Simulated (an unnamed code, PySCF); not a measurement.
Species: C₂H₁₀OSi₂ (charge 0, singlet). 
Geometry from a B3LYP-D3(BJ)/def2-TZVP (unnamed code) optimisation:
```
O
Si 1 1.6405
Si 1 1.6405 2 147.22
H 3 1.4845 1 109.29 2 60.66
H 2 1.4845 1 109.30 3 -60.48
H 3 1.4846 4 108.28 1 118.97
H 2 1.4846 5 108.28 1 -118.97
C 2 1.8623 5 110.45 7 -121.06
H 8 1.0917 2 110.90 5 -59.90
H 8 1.0917 9 108.20 2 121.85
H 8 1.0927 9 108.10 10 116.84
C 3 1.8623 4 110.45 6 121.07
H 12 1.0917 3 110.92 4 -179.53
H 12 1.0917 13 108.20 3 121.84
H 12 1.0927 13 108.10 14 116.84
```


Quantity: enthalpy of formation at 298 K (from the atomisation energy, B3LYP-D3(BJ)/def2-TZVP harmonic zero-point and thermal terms from PySCF, and the atoms' enthalpies of formation in the G2/97 table, which holds older values for B and Si; no spin-orbit terms, and no core term in the frozen-core levels), in kcal/mol. Correlated levels leave the core frozen unless marked. Open shells are spin-unrestricted. No spin-orbit coupling. Non-relativistic. The coupled-cluster limit lacks core correlation, which all-electron functionals hold. CBS(X,Y): correlation extrapolated as X^-3; Hartree-Fock from the larger set.

```json
[
 {"level": "HF/aug-cc-pV(Q+d)Z", "program": "unnamed code", "enthalpy of formation at 298 K (kcal/mol)": "186.6", "minus last row": "306.9"},
 {"level": "revPBE-D4/def2-TZVPD", "program": "unnamed code + dftd4", "enthalpy of formation at 298 K (kcal/mol)": "-90.7", "minus last row": "29.6"},
 {"level": "r2SCAN0/def2-TZVPD", "program": "unnamed code", "enthalpy of formation at 298 K (kcal/mol)": "-102.6", "minus last row": "17.7"},
 {"level": "CAM-B3LYP-D3(BJ)/def2-TZVPD", "program": "unnamed code + dftd3", "enthalpy of formation at 298 K (kcal/mol)": "-121.7", "minus last row": "-1.4"},
 {"level": "B2GP-PLYP-D3(BJ)/def2-TZVPD", "program": "unnamed code + dftd3", "enthalpy of formation at 298 K (kcal/mol)": "-101.7", "minus last row": "18.6"},
 {"level": "MP2/aug-cc-pV(T+d)Z", "program": "unnamed code", "enthalpy of formation at 298 K (kcal/mol)": "-101.6", "minus last row": "18.7"},
 {"level": "CCSD/cc-pV(T+d)Z", "program": "unnamed code", "enthalpy of formation at 298 K (kcal/mol)": "-74.9", "minus last row": "45.4"},
 {"level": "CCSD(T)/STO-3G", "program": "unnamed code", "enthalpy of formation at 298 K (kcal/mol)": "-177.2", "minus last row": "-56.9"},
 {"level": "CCSD(T)/cc-pV(D+d)Z", "program": "unnamed code", "enthalpy of formation at 298 K (kcal/mol)": "-14.0", "minus last row": "106.3"},
 {"level": "CCSD(T)/CBS(cc-pV(T+d)Z,cc-pV(Q+d)Z)", "program": "unnamed code", "enthalpy of formation at 298 K (kcal/mol)": "-120.3", "minus last row": "0.0"}
]
```
